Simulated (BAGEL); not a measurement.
# RI-MP2/def2-SVPD (density fitting with qzvpp-jkfit) run of BPH6 (SMILES [BH3-][PH3+])

Aim: the energy change on altering one bond length of BPH6 at RI-MP2/def2-SVPD (density fitting with qzvpp-jkfit), from 2 runs. 

The calculation is run with BAGEL 1.2.2.

12 further runs of the same task are left out: 12 set aside as unsound or not needed.

## 1. The molecule

BPH6 has 8 atoms, charge 0, and is taken as a singlet. SMILES: `[BH3-][PH3+]`. The coordinates come from a PBE0-D4/def2-TZVP relaxation.

Bond lengths: B1–P2 1.910 Å, B1–H3 1.209 Å, B1–H4 1.209 Å, B1–H5 1.209 Å, P2–H6 1.408 Å, P2–H7 1.409 Å, P2–H8 1.408 Å. Some angles: B1–P2–H6 118.0°, B1–P2–H7 118.1°, B1–P2–H8 118.0°, P2–B1–H3 103.8°, P2–B1–H4 103.8°, P2–B1–H5 103.8°, H6–P2–H7 99.7°, H6–P2–H8 99.7°, H7–P2–H8 99.7°, H3–B1–H4 114.5°.

## 2. A single-point energy at RI-MP2/def2-SVPD (density fitting with qzvpp-jkfit)

Contents of input.json:

```json
{ "bagel" : [

{
  "title" : "molecule",
  "basis" : "def2-svpd.json",
  "df_basis" : "qzvpp-jkfit",
  "angstrom" : "true",
  "geometry" : [
    { "atom" : "B", "xyz" : [   -0.556100,    0.227200,   -0.914000 ] },
    { "atom" : "P", "xyz" : [    0.433900,   -0.181600,    0.667700 ] },
    { "atom" : "H", "xyz" : [   -1.693400,    0.343100,   -0.520100 ] },
    { "atom" : "H", "xyz" : [   -0.367800,   -0.730200,   -1.628000 ] },
    { "atom" : "H", "xyz" : [   -0.055500,    1.254200,   -1.309900 ] },
    { "atom" : "H", "xyz" : [    0.418800,    0.755700,    1.718800 ] },
    { "atom" : "H", "xyz" : [    1.823100,   -0.380300,    0.547100 ] },
    { "atom" : "H", "xyz" : [    0.089200,   -1.345200,    1.382600 ] }
  ]
},
{
  "title" : "hf"
},
{
  "title" : "mp2",
  "ncore" : 6
}

]}
```

The basis set def2-SVPD is read from a file made from the Basis Set Exchange's data (not shown).

The run is started by

```console
$ BAGEL_NUM_THREADS=1 BAGEL input.json > input.out
```

The log of the run:

```text
* using 1 threads per process

  ===============================================================
  ===============================================================

  *** Geometry ***

  { "atom" : "B", "xyz" : [     -1.050877,      0.429346,     -1.727210 ] },
  { "atom" : "P", "xyz" : [      0.819952,     -0.343174,      1.261770 ] },
  { "atom" : "H", "xyz" : [     -3.200062,      0.648365,     -0.982847 ] },
  { "atom" : "H", "xyz" : [     -0.695041,     -1.379878,     -3.076474 ] },
  { "atom" : "H", "xyz" : [     -0.104880,      2.370095,     -2.475352 ] },
  { "atom" : "H", "xyz" : [      0.791417,      1.428066,      3.248061 ] },
  { "atom" : "H", "xyz" : [      3.445160,     -0.718663,      1.033869 ] },
  { "atom" : "H", "xyz" : [      0.168564,     -2.542060,      2.612735 ] },

  Number of auxiliary basis functions:      311

  Since a DF basis is specified, we compute 2- and 3-index integrals:
    o Being stored without compression. Storage requirement is 0.021 GB

  Number of basis functions:       92
  Number of electrons      :       26

    * METHOD: MOLECULE                             0.10

  *** RHF ***

  === Nuclear Repulsion ===
    59.5445171562

      * DIIS with orbital gradients will be used.

  === RHF iteration (def2-svpd.json) ===
      0       -368.64041032          0.01620370           0.02
      1       -368.74345050          0.00552511           0.02
      2       -368.75505590          0.00144073           0.02
      3       -368.75626517          0.00019817           0.02
      4       -368.75628800          0.00004430           0.02
      5       -368.75628927          0.00000929           0.02
      6       -368.75628932          0.00000167           0.02
      7       -368.75628932          0.00000033           0.02
      8       -368.75628932          0.00000009           0.02
      9       -368.75628932          0.00000003           0.02
     10       -368.75628932          0.00000001           0.02
    * SCF iteration converged.

    * Permanent dipole moment:
           (   -0.897442,     0.370620,    -1.433787) a.u.

    * METHOD: HF                                   0.33

  *** RHF ***

  === Nuclear Repulsion ===
    59.5445171562

      * DIIS with orbital gradients will be used.

  === RHF iteration (def2-svpd.json) ===
      0       -368.75628932          0.00000000           0.02
    * SCF iteration converged.

    * Permanent dipole moment:
           (   -0.897443,     0.370620,    -1.433787) a.u.

  === DF-MP2 calculation ===

    * freezing 6 orbitals
    * 3-index integral transformation done
    * assembly done

      MP2 correlation energy:   -0.2584682720      0.01

      MP2 total energy:       -369.0147575932

    * METHOD: MP2                                  0.07

  ===============================================================
```

Run time: 0.62 s. Hardware: 1 thread of Arm Neoverse V1, shared host.

## 3. The distorted shape, same level

Contents of job.json:

```json
{ "bagel": [

{
  "title": "molecule",
  "basis": "def2-svpd.json",
  "df_basis": "qzvpp-jkfit",
  "angstrom": "true",
  "geometry": [
    { "atom": "B", "xyz": [   -0.706277,   -0.080894,   -0.795232 ] },
    { "atom": "P", "xyz": [    0.283723,   -0.489694,    0.786468 ] },
    { "atom": "H", "xyz": [   -1.843577,    0.035006,   -0.401332 ] },
    { "atom": "H", "xyz": [   -0.517977,   -1.038294,   -1.509232 ] },
    { "atom": "H", "xyz": [   -0.055500,    1.254200,   -1.309900 ] },
    { "atom": "H", "xyz": [    0.268623,    0.447606,    1.837568 ] },
    { "atom": "H", "xyz": [    1.672923,   -0.688394,    0.665868 ] },
    { "atom": "H", "xyz": [   -0.060977,   -1.653294,    1.501368 ] }
  ]
},
{ "title": "hf" },
{ "title": "mp2", "ncore": 6 }

]}
```

The basis set def2-SVPD is read from a file made from the Basis Set Exchange's data (not shown).

The run is started by

```console
$ BAGEL_NUM_THREADS=1 BAGEL job.json > job.out
```

The log of the run:

```text
* using 1 threads per process

  ===============================================================
  ===============================================================

  *** Geometry ***

  { "atom" : "B", "xyz" : [     -1.334670,     -0.152868,     -1.502771 ] },
  { "atom" : "P", "xyz" : [      0.536159,     -0.925388,      1.486209 ] },
  { "atom" : "H", "xyz" : [     -3.483856,      0.066152,     -0.758408 ] },
  { "atom" : "H", "xyz" : [     -0.978835,     -1.962091,     -2.852035 ] },
  { "atom" : "H", "xyz" : [     -0.104880,      2.370095,     -2.475352 ] },
  { "atom" : "H", "xyz" : [      0.507624,      0.845853,      3.472500 ] },
  { "atom" : "H", "xyz" : [      3.161366,     -1.300876,      1.258308 ] },
  { "atom" : "H", "xyz" : [     -0.115230,     -3.124273,      2.837174 ] },

  Number of auxiliary basis functions:      311

  Since a DF basis is specified, we compute 2- and 3-index integrals:
    o Being stored without compression. Storage requirement is 0.021 GB

  Number of basis functions:       92
  Number of electrons      :       26

    * METHOD: MOLECULE                             0.10

  *** RHF ***

  === Nuclear Repulsion ===
    58.6468589387

      * DIIS with orbital gradients will be used.

  === RHF iteration (def2-svpd.json) ===
      0       -368.62235561          0.01480531           0.02
      1       -368.71421442          0.00501288           0.02
      2       -368.72457811          0.00144435           0.02
      3       -368.72580819          0.00021222           0.02
      4       -368.72583382          0.00005072           0.02
      5       -368.72583568          0.00001138           0.02
      6       -368.72583576          0.00000246           0.02
      7       -368.72583577          0.00000058           0.02
      8       -368.72583577          0.00000016           0.02
      9       -368.72583577          0.00000005           0.02
     10       -368.72583577          0.00000001           0.02
    * SCF iteration converged.

    * Permanent dipole moment:
           (   -0.790900,     0.645426,    -1.572539) a.u.

    * METHOD: HF                                   0.35

  *** RHF ***

  === Nuclear Repulsion ===
    58.6468589387

      * DIIS with orbital gradients will be used.

  === RHF iteration (def2-svpd.json) ===
      0       -368.72583577          0.00000000           0.02
    * SCF iteration converged.

    * Permanent dipole moment:
           (   -0.790900,     0.645426,    -1.572540) a.u.

  === DF-MP2 calculation ===

    * freezing 6 orbitals
    * 3-index integral transformation done
    * assembly done

      MP2 correlation energy:   -0.2583444348      0.01

      MP2 total energy:       -368.9841802055

    * METHOD: MP2                                  0.07

  ===============================================================
```

It took 0.66 s on 1 thread of Arm Neoverse V1, shared host.

## 4. Outcome

At RI-MP2/def2-SVPD (density fitting with qzvpp-jkfit), 6 core orbitals frozen:

| quantity | value |
| --- | --- |
| first shape: total energy | -369.01476 Eh |
| first shape: correlation energy (6 core orbitals frozen) | -258.5 mEh |
| distorted shape: total energy | -368.98418 Eh |
| distorted shape: correlation energy (6 core orbitals frozen) | -258.3 mEh |
| energy change with the B1–H5 bond stretched from 1.209 to 1.572 Å | 0.832 eV |

In words: With the B1–H5 bond stretched from 1.209 to 1.572 Å the energy rises by 0.83 eV (19.2 kcal/mol). The first shape isn't relaxed at this level, so the change isn't measured from a minimum.
